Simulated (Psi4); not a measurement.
# CCSD(T)/6-31G(d) (Cholesky decomposition, spherical functions, cholesky tolerance 0.001, sweep point 6) run of C2H4F− (SMILES C[CH-]F)

What is the vertical ionisation energy of C2H4F− at CCSD(T)/6-31G* (Cholesky decomposition, spherical functions, cholesky tolerance 0.001, sweep point 6)? 

Program for the calculation: Psi4 1.11.

2 further runs of the same task are left out: 2 set aside as unsound or not needed.

## (1) The molecule

The species is C2H4F− (7 atoms), meant as a singlet with charge -1. SMILES: `C[CH-]F`. Geometry: relaxed at GFN2-xTB.

Bond lengths: C1–C2 1.534 Å, C2–F3 1.512 Å, C1–H4 1.112 Å, C1–H5 1.097 Å, C1–H6 1.097 Å, C2–H7 1.137 Å. Angles: C1–C2–F3 104.2°, C1–C2–H7 105.5°, F3–C2–H7 100.0°, C2–C1–H4 116.8°, C2–C1–H5 108.1°, C2–C1–H6 110.3°, H4–C1–H5 107.2°, H4–C1–H6 106.6°, H5–C1–H6 107.5°.

## (2) A single-point energy at CCSD(T)/6-31G(d) (Cholesky decomposition, spherical functions, cholesky tolerance 0.001, sweep point 6)

File calc.dat:

```
memory 1600 mb

molecule {
  -1 1
  C     -0.93171057     0.68084943    -0.17357134
  C      1.83118241    -0.08934625     0.24328334
  F      1.69701185    -2.11443346     2.25489680
  H     -2.28940320    -0.86377491    -0.60803828
  H     -0.99669825     2.01681021    -1.75833347
  H     -1.66411172     1.66089919     1.50072600
  H      2.35374837    -1.29100420    -1.45896305
  units au
  symmetry c1
}

set {
  basis 6-31G*
  puream true
  scf_type cd
  num_frozen_docc 3
  cholesky_tolerance 0.001
}

energy("ccsd(t)")
```

Command:

```sh
psi4 -i calc.dat -o calc.out -n 1
```

calc.out:

```text
[...]
  Running in c1 symmetry.
[...]
  Nuclear repulsion =   69.247302834738335
[...]
  Multiplicity = 1
[...]
  Nalpha       = 13
  Nbeta        = 13
[...]
    Number of basis functions: 50
[...]
   @RHF iter   1:  -177.27187482316188   -9.39720e-01   8.19347e-03 DIIS/ADIIS
[...]
   @RHF iter  12:  -177.37037215142223   -1.87583e-12   4.43818e-09 DIIS
[...]
    Orbital Energies [Eh]
    ---------------------
    Doubly Occupied:
       1A    -25.955442     2A    -10.997201     3A    -10.968203
       4A     -1.242161     5A     -0.755173     6A     -0.541566
       7A     -0.378879     8A     -0.357618     9A     -0.338604
      10A     -0.316598    11A     -0.284817    12A     -0.209961
      13A     -0.029287
[...]
  @RHF Final Energy:  -177.37037215142223
   => Energetics <=
    Nuclear Repulsion Energy =             69.2473028347383348
    One-Electron Energy =                -388.4843287181025744
    Two-Electron Energy =                 141.8666537319420229
    Total Energy =                       -177.3703721514222309
[...]
 Multipole Moments:
 ------------------------------------------------------------------------------------
     Multipole            Electronic (a.u.)      Nuclear  (a.u.)        Total (a.u.)
 ------------------------------------------------------------------------------------
 L = 1.  Multiply by 2.5417464519 to convert [e a0] to [Debye]
 Dipole X            :          2.5558692           -3.4115633           -0.8556941
 Dipole Y            :         -2.9848038            2.8069711           -0.1778327
 Dipole Z            :          3.4640423           -3.5841157           -0.1200733
 Magnitude           :                                                    0.8821874
[...]
      * MP2 total energy                      = -177.800476722748130
[...]
      * CCSD total energy                     = -177.830371532146529
[...]
      * CCSD(T) total energy                  = -177.841314471570456
[...]
```

Wall time 10 s (1 thread of Intel Xeon Platinum 8488C (Sapphire Rapids), shared host); peak memory 0.24 GiB.

## (3) Doublet neutral C2H4F at the same level

File c2h4f.inp:

```
memory 1600 mb

molecule geom {
  0 2
  C     -0.93171057     0.68084943    -0.17357134
  C      1.83118241    -0.08934625     0.24328334
  F      1.69701185    -2.11443346     2.25489680
  H     -2.28940320    -0.86377491    -0.60803828
  H     -0.99669825     2.01681021    -1.75833347
  H     -1.66411172     1.66089919     1.50072600
  H      2.35374837    -1.29100420    -1.45896305
  units bohr
  symmetry c1
}

set reference uhf
set puream true
set scf_type cd
set num_frozen_docc 3
set cholesky_tolerance 0.001
set maxiter 150

energy('ccsd(t)/6-31G*')
```

Command:

```sh
psi4 -n 1 c2h4f.inp c2h4f.out
```

c2h4f.out:

```text
[...]
  Running in c1 symmetry.
[...]
  Nuclear repulsion =   69.247302834738335
[...]
  Multiplicity = 2
[...]
  Nalpha       = 13
  Nbeta        = 12
[...]
    Number of basis functions: 50
[...]
   @UHF iter   1:  -177.33222893051084   -1.00007e+00   7.00450e-03 ADIIS/DIIS
[...]
   @UHF iter  16:  -177.40649772403077   -1.90425e-12   9.08250e-09 DIIS
[...]
   @S^2 Observed:                7.566049902E-01
[...]
    Orbital Energies [Eh]
    ---------------------
    Alpha Occupied:
       1A    -26.253650     2A    -11.358051     3A    -11.241327
       4A     -1.530494     5A     -1.038588     6A     -0.849036
       7A     -0.669743     8A     -0.644259     9A     -0.620302
      10A     -0.576235    11A     -0.541432    12A     -0.507852
      13A     -0.448812
    Alpha Virtual:
      14A      0.235538    15A      0.247850    16A      0.286590
      17A      0.311742    18A      0.318553    19A      0.379459
      20A      0.695780    21A      0.718405    22A      0.752791
      23A      0.792229    24A      0.803574    25A      0.893429
[...]
  @UHF Final Energy:  -177.40649772403077
   => Energetics <=
    Nuclear Repulsion Energy =             69.2473028347383348
    One-Electron Energy =                -381.4164209761711390
    Two-Electron Energy =                 134.7626204174020472
    Total Energy =                       -177.4064977240307712
  UHF NO Occupations:
  HONO-2 :   11  A 1.9990678
  HONO-1 :   12  A 1.9989210
[...]
 Multipole Moments:
 ------------------------------------------------------------------------------------
     Multipole            Electronic (a.u.)      Nuclear  (a.u.)        Total (a.u.)
 ------------------------------------------------------------------------------------
 L = 1.  Multiply by 2.5417464519 to convert [e a0] to [Debye]
 Dipole X            :          3.1353859           -3.4115633           -0.2761775
 Dipole Y            :         -2.2668429            2.8069711            0.5401282
 Dipole Z            :          2.8054179           -3.5841157           -0.7786978
 Magnitude           :                                                    0.9871082
[...]
      * MP2 total energy                      = -177.815399040970647
[...]
      * CCSD total energy                     = -177.845727318080890
[...]
      * CCSD(T) total energy                     = -177.856632599073606
[...]
```

Run time: 20 s. Hardware: 1 thread of Intel Xeon Platinum 8488C (Sapphire Rapids), shared host; peak memory 0.24 GiB.

## (4) What came out

Level: CCSD(T)/6-31G* (Cholesky decomposition, spherical functions, cholesky tolerance 0.001, sweep point 6), 3 core orbitals frozen.

| quantity | value |
| --- | --- |
| singlet C2H4F−: total energy | -177.84131 Eh |
| singlet C2H4F−: HOMO energy (Hartree–Fock orbitals) | -0.80 eV |
| singlet C2H4F−: LUMO energy (Hartree–Fock orbitals) | 12.31 eV |
| singlet C2H4F−: HOMO–LUMO gap (to an unbound level, set by the basis) | 13.10 eV |
| singlet C2H4F−: correlation energy (3 core orbitals frozen) | -471.8 mEh |
| singlet C2H4F−: (T) correction | -10.94 mEh |
| singlet C2H4F−: T1 diagnostic | 0.011 |
| doublet neutral C2H4F: total energy | -177.85663 Eh |
| doublet neutral C2H4F: HOMO energy (Hartree–Fock orbitals) (highest over α and β) | -12.21 eV |
| doublet neutral C2H4F: LUMO energy (Hartree–Fock orbitals) (lowest over α and β) | 2.56 eV |
| doublet neutral C2H4F: correlation energy (3 core orbitals frozen) | -451.3 mEh |
| doublet neutral C2H4F: (T) correction | -10.91 mEh |
| doublet neutral C2H4F: ⟨S²⟩ of the reference determinant | 0.757 |
| doublet neutral C2H4F: T1 diagnostic | 0.024 |
| vertical detachment energy (to the doublet neutral) | -0.417 eV |

**Reading.** The species is unbound against losing an electron at this level, by 0.42 eV (−9.6 kcal/mol); missing correlation or diffuse functions can give that sign where the real anion is bound. The triples (singlet C2H4F−) make up 2.3 % of the correlation energy. The triples (doublet neutral C2H4F) make up 2.4 % of the correlation energy.
